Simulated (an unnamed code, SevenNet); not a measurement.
# Chalcopyrite ZnSnAs2: equilibrium lattice constant a by level of theory

No measured value is used here.

```
level (code)           value (Å)
---------------------  ---------
SevenNet-0 (SevenNet)      5.935
LDA (unnamed code)               5.780
PBE (unnamed code)               5.937
PBEsol (unnamed code)            5.838
HSE06 (unnamed code)             5.885
```

Cutoffs and k meshes differ between the levels. The unnamed code's density-functional and Hartree–Fock values are scalar-relativistic unless marked +SOC, with PAW data made under PBE.

Machine-learned potentials (SevenNet-0) are trained on DFT data, which may include these solids.

The unnamed code is a quantum-chemistry and plane-wave program.
